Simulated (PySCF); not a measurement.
The dipole of `c1c[nH]nn1` from its density and from atomic charges.

Coordinates (GFN2-xTB, Å) and charges (e) from the PBE0/pcSseg-1 density (PySCF):

```csv
atom,x,y,z,Mulliken,IAO,Hirshfeld,ESP-fitted
C1,-1.061,0.234,0.052,+0.0238,-0.1202,-0.0430,+0.2735
C2,0.206,0.705,-0.197,+0.0875,-0.1333,-0.0244,-0.4291
N3,0.995,-0.379,-0.015,-0.2293,-0.1234,-0.0124,+0.2903
N4,0.256,-1.433,0.320,-0.0527,-0.1036,-0.0848,-0.3060
N5,-0.965,-1.075,0.362,-0.2504,-0.1831,-0.1393,-0.2958
H6,-2.003,0.740,0.029,+0.1042,+0.1748,+0.0642,+0.0568
H7,0.584,1.666,-0.472,+0.1133,+0.1794,+0.0708,+0.2083
H8,1.996,-0.449,-0.103,+0.2037,+0.3094,+0.1690,+0.2019
```

Problem. What dipole does each set of charges give (1 e·Å = 4.803 D), and what does the density give?

Solution. The full density gives (2.57, 3.47, -1.12) D, 4.46 D in size; dipole vectors point from the negative to the positive end.

```json
{"scheme": "Mulliken", "μx": "1.24", "μy": "3.23", "μz": "-0.92", "size (D)": "3.58", "share of the full size (%)": "80", "angle to the full dipole (°)": "15"}
{"scheme": "IAO", "μx": "2.40", "μy": "2.69", "μz": "-0.91", "size (D)": "3.72", "share of the full size (%)": "83", "angle to the full dipole (°)": "5"}
{"scheme": "Hirshfeld", "μx": "1.88", "μy": "1.62", "μz": "-0.59", "size (D)": "2.55", "share of the full size (%)": "57", "angle to the full dipole (°)": "12"}
{"scheme": "ESP-fitted", "μx": "2.54", "μy": "3.39", "μz": "-1.09", "size (D)": "4.37", "share of the full size (%)": "98", "angle to the full dipole (°)": "0"}
```

Problem. Which set comes closest?

Solution. Length of the difference vector: ESP-fitted 0.09 D, IAO 0.83 D, Mulliken 1.37 D, Hirshfeld 2.04 D. Closest: ESP-fitted. 

Problem. What is left for the Hirshfeld atoms' own dipoles?

Solution. The shares of the density sum to the whole, so what Σ q r misses lies in dipoles about the nuclei. The atomic dipoles sum to (2.57, 3.47, -1.12) − (1.88, 1.62, -0.59) = (0.69, 1.85, -0.53) D, 2.04 D in size.

Problem. With the origin at the mean of the coordinates, (0.001, 0.001, -0.003) Å, which are the largest single terms, by size, of the Hirshfeld dipole along the direction of the full one?

Solution. N5 +0.99, H8 +0.67, H7 +0.59, N4 +0.43, H6 -0.18 D; all 8 atoms together +2.50 D. The single terms depend on the origin, their sum doesn't.

Problem. Give the size of the full dipole in other units.

Solution. 4.46 D = 1.755 au = 0.929 e·Å = 14.88 × 10⁻³⁰ C·m.

Geometry: GFN2-xTB; no solvent, vibrations or thermal averaging.

Run time: the PBE0/pcSseg-1 NMR shielding run behind this (8 atoms in its input) needed 4.7 s on one thread (processor not recorded).
